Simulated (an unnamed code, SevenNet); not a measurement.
For Ge (P6₃/mmc, No. 194, 4 atoms in the cell; start mp-1007760; another form than the element's usual one), the machine-learned potential SevenNet-l3i5 (trained on PBE and PBE+U data) gives:

```
Item                             Result
------------------------------  -------
equilibrium lattice constant a  4.074 Å
c axis length                   6.648 Å
```

Q: What does PBE-D3(BJ) (PAW; the unnamed code) give for the same quantities?

A: 
- lattice constant a: 4.014 Å (falls by 1.5 %)
- lattice parameter c: 6.625 Å (drops by 0.3 %)

Changes are worked out from the printed values.

Unless a cell is named, each level is at its own relaxed cell (SevenNet-l3i5 23.89, PBE-D3(BJ) 23.11 Å³/atom).

Caveats: the relaxation could not lower the start's symmetry, so the cell can be a saddle point above a distorted one (SevenNet-l3i5, PBE-D3(BJ)). The unnamed code's density-functional and Hartree–Fock values are scalar-relativistic unless marked +SOC, with PAW data made under PBE.

A start named mp-… is a Materials Project structure, which need not be a measured phase.
